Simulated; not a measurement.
## One elementary step

Start structure (CH₉NSi, closed shell), relaxed at PBE0-D4/def2-TZVP:

```xyz
12
angstrom
Si -1.4318 -0.1584 1.0286
N 0.1287 -0.4994 1.6723
H -2.5690 -0.2700 1.9909
H -1.4184 1.2352 0.5148
H -1.6879 -1.1182 -0.0758
H 1.2182 0.0971 -0.8322
C 1.2145 0.4219 -1.8729
H 0.3652 -1.4480 1.9164
H 0.5455 0.1466 2.3237
H 1.4130 1.4925 -1.9227
H 0.2391 0.2155 -2.3139
H 1.9830 -0.1147 -2.4293
```

The step: SiNH₅ ([NH2][SiH3]) + CH₄ → CH₆Si ([CH3][SiH3]) + NH₃; bonds formed: Si1–C7, N2–H6; bonds broken: Si1–N2, H6–C7. Computed with an electronic-structure code (basis: def2-TZVPP and def2-QZVPP); correlated methods freeze the cores. Extrapolation: Hartree–Fock as exp(−7.88 √X), correlation as X^−2.97. Energies below are by CCSD(T) at an estimated basis limit (MP2 extrapolated from triple and quadruple zeta, plus CCSD(T) − MP2 in triple zeta).

(1) What are the electronic barrier and the energy of the step, from the start structure to the end structure? (Judge from chemistry; the value comes from the calculation.)

No T1 diagnostic of these runs exceeds 0.011.

Answers

(1) The calculation gives: Barrier 271.7 kJ/mol; step energy 42.5 kJ/mol (uphill); reverse barrier, their difference, 229.2 kJ/mol. Barrier and step energy count from the start structure, the reverse barrier from the end structure.

The saddle point: One imaginary mode of 1158i cm⁻¹.
```csv
pair,start (Å),saddle (Å),end (Å)
Si1–C7,3.97,2.35,1.87
N2–H6,2.80,1.17,1.01
Si1–N2,1.72,1.88,3.39
H6–C7,1.09,1.57,4.16
```

Zero-point energy (harmonic, PBE0-D4): ZPE is 251.9 kJ/mol at the start and 246.5 kJ/mol at the saddle, so the barrier goes from 271.7 to 266.4 kJ/mol.

Labels in which every atom is bracketed show which atoms are joined, not bond orders.

For scale, one of the runs: CCSD(T)/def2-TZVPP, 230 basis functions, launched by `dft run in.yaml --threads 4 --pin off --events-out ev --progress --plain --max-ram 9574MiB`. The run took 52 s on 4 CPU threads of an Arm Neoverse V1 (shared host), with 3.9 GiB of host memory at its peak.
